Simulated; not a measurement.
Input (PBE0/STO-3G):

Input:
```yaml
crystal:
  periodic: [false, false, false]
  atoms:
    - {symbol: N, position_ang: [-1.05997366, 0.17565434, 0.10860037]}
    - {symbol: C, position_ang: [0.21644186, 0.32696809, -0.03998556]}
    - {symbol: O, position_ang: [1.07605746, -0.59592755, -0.08974990]}
    - {symbol: H, position_ang: [-1.48450763, -0.74284263, 0.20063411]}
    - {symbol: H, position_ang: [-1.66614008, 0.98767825, 0.13577794]}
    - {symbol: H, position_ang: [0.66335248, 1.33119586, -0.13870204]}
basis:
  gaussian:
    orbitals: STO-3G
hamiltonian:
  xc: {name: PBE0}
total_charge: 1
magnetization: {spin_polarized: true, initial_magnetization: 1}
```

Output:

```
Functional definition: PBE0
integrals: 0.01 GiB planned
251 factors; integrals over basis functions are off by at most 2.9e-5 eV
mean field: 0.07 GiB planned
mean field evaluation 1: about -4546.9428 eV, gradient 1.7e1 eV
mean field evaluation 2: about -4546.4893 eV, gradient 2.1e1 eV
mean field evaluation 4: about -4548.9362 eV, gradient 2.1e0 eV
mean field evaluation 8: about -4548.9393 eV, gradient 2.6e-2 eV
mean field evaluation 16: about -4548.9393 eV, gradient 9.3e-5 eV
mean field -4548.93932905 eV, -167.1704369608 hartree, gradient 3.2e-5 eV, S^2 0.756082; 1 other end points of the search recorded, 0 dependent functions left out
reference -4548.93934162 eV, -167.1704374226 hartree; 12, 11 occupied and 6, 7 virtual orbitals, 251 factors
Total energy: -4548.93934162 eV, -167.1704374226 hartree
```
